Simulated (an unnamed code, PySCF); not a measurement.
Wanted: the gas-phase enthalpy of formation of C1CCCCCC1 at 298 K. Reaction (SMILES): C1CCCCCC1 [cycloheptane] + 7 C (CH4) → 7 CC (C2H6); bond separation energy.

Geometries: B3LYP-D3(BJ)/def2-TZVP minima from the unnamed code, one conformer each, not searched for the lowest. Correlated levels leave the core frozen unless marked. Open shells are spin-unrestricted. Spin-orbit coupling is left out. Non-relativistic. CBS marks a two-point X^-3 extrapolation of the correlation energy; Hartree-Fock from the larger set. [CCSD(T)-MP2]/basis is that difference in the basis named. Thermal terms are rigid-rotor harmonic-oscillator values from B3LYP-D3(BJ) frequencies (unnamed code or PySCF) at 298.15 K and 1 atm. 1 Eh = 627.5095 kcal/mol. PBE is always shown; the other two functionals were drawn at random. The atomisation route leaves out scalar relativity and anharmonic zero-point terms, the atoms' spin-orbit terms, and in the frozen-core level the core correlation. Atomic data: G2/97 table in ASE.

Tabulated enthalpies of formation of the partners: C (CH4) -17.8 kcal/mol, ATcT 1.112; CC (C2H6) -20.0 kcal/mol, ATcT 1.112. G2/97 and CRC values are older and not checked against later work.

```
level                                                       computed ΔH of the reaction (kcal/mol)  ΔHf by atomisation and measured atoms (kcal/mol)
----------------------------------------------------------  --------------------------------------  ------------------------------------------------
PBE/def2-TZVPD (unnamed code)                                                                        5.6                                             -51.3
B3LYP-D3(BJ)/def2-TZVPD (unnamed code + dftd3)                                                       8.7                                             -25.9
PBE0-D4/def2-TZVPD (unnamed code + dftd4)                                                            8.8                                             -43.3
RI-MP2/CBS(cc-pVTZ,cc-pVQZ)+[CCSD(T)-MP2]/cc-pVTZ (unnamed code)                                    11.2                                             -25.6
```

Derive ΔHf from the reaction at each level, and compare how far the levels part by the two routes.


The partners sum to -15.4 kcal/mol (products minus other reactants), so ΔHf = (-15.4 - ΔH):
- PBE/def2-TZVPD: -21.0; errors +7.2 by the reaction, -23.1 by atomisation
- B3LYP-D3(BJ)/def2-TZVPD: -24.1; errors +4.1 by the reaction, +2.3 by atomisation
- PBE0-D4/def2-TZVPD: -24.2; errors +4.0 by the reaction, -15.1 by atomisation
- RI-MP2/CBS(cc-pVTZ,cc-pVQZ)+[CCSD(T)-MP2]/cc-pVTZ: -26.6; errors +1.6 by the reaction, +2.6 by atomisation
All levels span 5.6 kcal/mol by the reaction and 25.7 by atomisation; without PBE they span 2.5 and 17.7. The errors are against the measured -28.2 kcal/mol (CRC Handbook).
